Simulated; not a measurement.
Two structures of C₂H₄FO, doublet, reached by relaxing down either side of one saddle point (PBE0-D4/def2-TZVP). Energies are electronic, without zero-point energy. Computed with an electronic-structure code (basis: def2-TZVPP and def2-QZVPP); correlated methods freeze the cores; orbitals are unrestricted. Extrapolation: Hartree–Fock as exp(−7.88 √X), correlation as X^−2.97. First:

```
atom    x (Å)    y (Å)    z (Å)
  C1  -1.2521  -0.6932  -0.6091
  O2  -1.8873  -1.3733   0.1441
  C3   1.1539   0.6059   0.6545
  F4   1.4532   1.2123  -0.4918
  H5  -0.4246  -1.1046  -1.2208
  H6  -1.4657   0.3843  -0.7547
  H7   1.7573  -0.2613   0.8870
  H8   0.6652   1.2299   1.3908
```

Second:

```json
{"atom": "C1", "x (Å)": "-0.5917", "y (Å)": "-0.3213", "z (Å)": "-0.3162"}
{"atom": "O2", "x (Å)": "-1.3381", "y (Å)": "-1.1166", "z (Å)": "0.4824"}
{"atom": "C3", "x (Å)": "0.6030", "y (Å)": "0.3110", "z (Å)": "0.3726"}
{"atom": "F4", "x (Å)": "1.2843", "y (Å)": "1.0970", "z (Å)": "-0.5359"}
{"atom": "H5", "x (Å)": "-0.2720", "y (Å)": "-0.9078", "z (Å)": "-1.1992"}
{"atom": "H6", "x (Å)": "-1.2481", "y (Å)": "0.4540", "z (Å)": "-0.7564"}
{"atom": "H7", "x (Å)": "1.2837", "y (Å)": "-0.4580", "z (Å)": "0.7477"}
{"atom": "H8", "x (Å)": "0.2788", "y (Å)": "0.9416", "z (Å)": "1.2049"}
```

(1) Which bonds change from the first to the second?

(2) Give the saddle point's structure and its height above each. (An estimate is asked for; the value comes from the calculation.)

No T1 diagnostic of these runs exceeds 0.026. ⟨S²⟩ of the unrestricted Hartree–Fock references: 0.76 to 0.89 (a pure state has 0.75). The unrestricted reference is spin-contaminated, which hurts MP2 most.

Results:

(1) CH₂F ([CH2][F]) + CH₂O ([CH2][O]) → C₂H₄FO ([O][CH2][CH2][F]); bonds formed: C1–C3.

(2) By the calculation: 0.199 eV above the first and 0.791 eV above the second (CCSD(T) at an estimated basis limit (MP2 extrapolated from triple and quadruple zeta, plus CCSD(T) − MP2 in triple zeta)).
```xyz
8
angstrom
C -0.9459 -0.5280 -0.4617
O -1.4459 -1.1797 0.4372
C 0.8448 0.4519 0.4729
F 1.4264 1.1777 -0.4746
H -0.2651 -0.9866 -1.2048
H -1.3177 0.4808 -0.7264
H 1.3843 -0.4505 0.7368
H 0.3191 1.0346 1.2206
```

Labels in which every atom is bracketed show which atoms are joined, not bond orders.

For scale, one of the runs: CCSD(T)/def2-TZVPP, 180 basis functions (an equivalent command: `dft run in.yaml --threads 4`). The run took 91 s on 4 CPU threads (shared host), with 5 GiB of host memory at its peak.
